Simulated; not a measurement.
We consider CsCl-type TlCl, described by r²SCAN (PAW).

Numerical settings: plane-wave cutoff 600 eV, 6×6×6 k mesh, scalar-relativistic PAW data made under PBE.

Cell (relaxed at this level):

```cif
data_ClTl
_chemical_formula_sum 'Tl1 Cl1'
_space_group_name_H-M_alt 'Pm-3m'
_space_group_IT_number 221
_space_group_name_Hall '-P 4 2 3'
_cell_length_a 3.83858
_cell_length_b 3.83858
_cell_length_c 3.83858
_cell_angle_alpha 90.000
_cell_angle_beta 90.000
_cell_angle_gamma 90.000
loop_
_atom_site_label
_atom_site_type_symbol
_atom_site_symmetry_multiplicity
_atom_site_Wyckoff_symbol
_atom_site_fract_x
_atom_site_fract_y
_atom_site_fract_z
_atom_site_occupancy
Tl1 Tl 1 a 0.00000 0.00000 0.00000 1
Cl1 Cl 1 b 0.50000 0.50000 0.50000 1
```

**Question.** Predict the Voigt–Reuss–Hill bulk modulus, elastic constant C12, Poisson ratio, elastic constant C44 and elastic constant C11.

**Answer.** 
* **Voigt–Reuss–Hill bulk modulus**: 28.1 GPa
* **elastic constant C12**: 18.6 GPa
* **Poisson ratio**: 0.324
* **elastic constant C44**: 9.50 GPa
* **elastic constant C11**: 47.3 GPa

Elastic constants are with the ions relaxed.

Spin–orbit coupling is not included; it can shift volumes and moduli of such heavy elements.

Static lattice: no zero-point or thermal effects.

Cost on a shared machine: about 70 core-seconds (a rough figure).
